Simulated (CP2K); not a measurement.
# CH2BCl (SMILES B[C]Cl): GFN1-xTB

Aim: the energy difference between two shapes of CH2BCl at GFN1-xTB, from 2 runs. 

The calculation is run with CP2K 2026.2.

2 further runs of the same task are left out: 1 that didn't finish, 1 set aside as unsound or not needed.

### Step 1. The structure to begin with

CH2BCl has 5 atoms, charge 0, and is taken as a triplet. SMILES: `B[C]Cl`. The coordinates come from a GFN2-xTB relaxation.

Bond lengths: B1–C2 1.474 Å, C2–Cl3 1.628 Å, B1–H4 1.177 Å, B1–H5 1.169 Å. Angles: B1–C2–Cl3 141.8°, C2–B1–H4 120.1°, C2–B1–H5 119.8°, H4–B1–H5 120.1°.

### Step 2. Energy and gradient at GFN1-xTB

qs.inp

```
&force_eval
  method Quickstep
  &dft
    charge 0
    multiplicity 3
    unrestricted_kohn_sham T
    &qs
      method XTB
      eps_default 1.0E-10
      &xtb
        gfn_type 1
        check_atomic_charges F
      &end xtb
    &end qs
    ! isolated system
    &poisson
      periodic NONE
      poisson_solver ANALYTIC
    &end poisson
    ! SCF settings
    &scf
      scf_guess ATOMIC
      eps_scf 1.0E-07
      max_scf 40
      &ot ON
        minimizer DIIS
        preconditioner FULL_ALL
      &end ot
      &outer_scf
        eps_scf 1.0E-07
        max_scf 5
      &end outer_scf
    &end scf
    &print
      &moments
        periodic F
        reference COM
        max_moment 1
      &end moments
      &mo_cubes
        nlumo 3
        nhomo -1
        write_cube F
      &end mo_cubes
      &hirshfeld OFF
      &end hirshfeld
    &end print
  &end dft
  ! structure
  &subsys
    &cell
      abc [angstrom] 14.4 14 14.6
      periodic NONE
    &end cell
    &coord
      B      0.414180     0.139370    -0.472520
      C     -0.487440     0.280880     0.684730
      Cl    -1.470630    -0.583120     1.652980
      H      0.575730    -0.915570    -0.969770
      H      0.968160     1.078440    -0.895430
    &end coord
    &topology
      &center_coordinates
      &end center_coordinates
    &end topology
  &end subsys
  &print
    &forces ON
    &end forces
  &end print
&end force_eval

&global
  project_name qs
  run_type ENERGY_FORCE
  print_level MEDIUM
&end global
```

On the command line:

```bash
$ OMP_NUM_THREADS=1 cp2k.psmp -i qs.inp -o qs.out
```

Output:

```text
CP2K| version string:                                       CP2K version 2026.2
[...]
 GLOBAL| Method name                                                        CP2K
[...]
 GLOBAL| Run type                                                   ENERGY_FORCE
[...]
                             - Atoms:                                          5
[...]
                             - Spherical basis functions:                     21
[...]
 Number of electrons:                                                          9
[...]
     1 OT DIIS     0.15E+00    0.0     0.00737926        -8.6659343803 -8.67E+00
[...]
    10 OT DIIS     0.15E+00    0.0     0.00000004        -8.6680610263 -3.14E-12
  *** SCF run converged in    10 steps ***
[...]
 TB_DIPOLE| Moment [Debye]         -0.69964084      -0.31844186       0.77535122
 TB_DIPOLE| Derivative [a.u.]       0.00000000       0.00000000       0.00000000
[...]
 ENERGY| Total FORCE_EVAL ( QS ) energy [hartree]             -8.668061026292756
 FORCES| Atomic forces [hartree/bohr]
 FORCES|   Atom     x               y               z               |f|
 FORCES|      1 -9.75399710E-03  2.60127505E-03  1.28318859E-02   1.63267997E-02
 FORCES|      2  3.64307268E-03 -1.79989539E-03 -5.13297654E-03   6.54668237E-03
 FORCES|      3  9.15845317E-04  1.09802009E-03 -7.56219871E-04   1.61749474E-03
 FORCES|      4  1.85295415E-03 -6.46367909E-03 -4.12955489E-03   7.89086877E-03
 FORCES|      5  3.34212496E-03  4.56427934E-03 -2.81313465E-03   6.31792464E-03
 FORCES| Sum    -6.89552582E-17  2.14238349E-16  1.17961196E-16
 FORCES| Total atomic force                                       2.54101833E-16
[...]
```

Wall time 0.5 s (1 thread of Arm Neoverse V1, shared host).

### Step 3. The distorted shape, same level

run.inp

```
&FORCE_EVAL
   METHOD QS
   &DFT
      CHARGE 0
      MULTIPLICITY 3
      LSD T
      &QS
         METHOD XTB
         EPS_DEFAULT 1.0E-10
         &XTB
            GFN_TYPE 1
            CHECK_ATOMIC_CHARGES F
         &END
      &END
      # cluster boundary conditions
      &POISSON
         PERIODIC NONE
         POISSON_SOLVER ANALYTIC
      &END
      # SCF settings
      &SCF
         SCF_GUESS ATOMIC
         EPS_SCF 1.0E-07
         MAX_SCF 40
         &OT ON
            MINIMIZER DIIS
            PRECONDITIONER FULL_ALL
         &END
         &OUTER_SCF
            EPS_SCF 1.0E-07
            MAX_SCF 5
         &END
      &END
      # extra output
      &PRINT
         &MOMENTS
            PERIODIC F
            REFERENCE COM
            MAX_MOMENT 1
         &END
         &MO_CUBES
            NLUMO 3
            NHOMO -1
            WRITE_CUBE F
         &END
         &HIRSHFELD OFF
         &END
      &END
   &END
   &SUBSYS
      &CELL
         ABC [angstrom] 14.4 14 14.6
         PERIODIC NONE
      &END
      &COORD
         B      0.412655     0.143252    -0.447525
         C     -0.502798     0.269443     0.698205
         Cl    -1.460702    -0.595596     1.623454
         H      0.575906    -0.918737    -0.996414
         H      0.963743     1.071485    -0.918022
      &END
      &TOPOLOGY
         &CENTER_COORDINATES
         &END
      &END
   &END
   # extra output
   &PRINT
      &FORCES ON
      &END
   &END
&END

&GLOBAL
   PROJECT_NAME run
   RUN_TYPE ENERGY_FORCE
   PRINT_LEVEL MEDIUM
&END
```

On the command line:

```bash
$ OMP_NUM_THREADS=1 cp2k.psmp -i run.inp > run.out 2>&1
```

Output:

```text
CP2K| version string:                                       CP2K version 2026.2
[...]
 GLOBAL| Method name                                                        CP2K
[...]
 GLOBAL| Run type                                                   ENERGY_FORCE
[...]
                             - Atoms:                                          5
[...]
                             - Spherical basis functions:                     21
[...]
 Number of electrons:                                                          9
[...]
     1 OT DIIS     0.15E+00    0.0     0.00929692        -8.6639576997 -8.66E+00
[...]
    10 OT DIIS     0.15E+00    0.0     0.00000010        -8.6671728812 -1.20E-11
  *** SCF run converged in    10 steps ***
[...]
 TB_DIPOLE| Moment [Debye]         -0.84156164      -0.35522842       0.96380916
 TB_DIPOLE| Derivative [a.u.]       0.00000000       0.00000000       0.00000000
[...]
 ENERGY| Total FORCE_EVAL ( QS ) energy [hartree]             -8.667172881165786
 FORCES| Atomic forces [hartree/bohr]
 FORCES|   Atom     x               y               z               |f|
 FORCES|      1 -6.11494030E-03 -3.61090878E-03  1.43250554E-03   7.24453099E-03
 FORCES|      2  2.23248755E-02  1.25318091E-02 -2.23791986E-02   3.40040415E-02
 FORCES|      3 -1.70660671E-02 -1.40494283E-02  1.69369664E-02   2.78477632E-02
 FORCES|      4 -3.43807568E-04  1.98076763E-03  2.85912899E-03   3.49517705E-03
 FORCES|      5  1.19993947E-03  3.14776028E-03  1.15059764E-03   3.55979275E-03
 FORCES| Sum    -3.29597460E-17  6.15826834E-17  8.56519716E-17
 FORCES| Total atomic force                                       1.10521636E-16
[...]
```

Wall time 0.5 s (1 thread of Arm Neoverse V1, shared host).

### Step 4. What came out

At GFN1-xTB:

```
                                                  quantity         value
                                 first shape: total energy   -8.66806 Eh
    first shape: dipole moment (from atomic charges alone)        1.09 D
           first shape: HOMO energy (highest over α and β)      -9.33 eV
                            first shape: dispersion energy  -2.93 kJ/mol
                     first shape: largest force on an atom    0.840 eV/Å
                             distorted shape: total energy   -8.66717 Eh
distorted shape: dipole moment (from atomic charges alone)        1.33 D
       distorted shape: HOMO energy (highest over α and β)      -9.23 eV
                        distorted shape: dispersion energy  -2.93 kJ/mol
                 distorted shape: largest force on an atom    1.749 eV/Å
                    energy change with the atoms displaced      0.024 eV
```

With the atoms displaced the energy rises by 0.02 eV (2.3 kJ/mol). The first shape isn't relaxed at this level, so the change isn't measured from a minimum. The largest force (first shape) is 0.84 eV/Å: the shape isn't a stationary point for this species at this level. The dipole (first shape) comes from point charges on the atoms alone, without atomic dipoles, so it is partial. The dipole (distorted shape) comes from point charges on the atoms alone, without atomic dipoles, so it is partial.
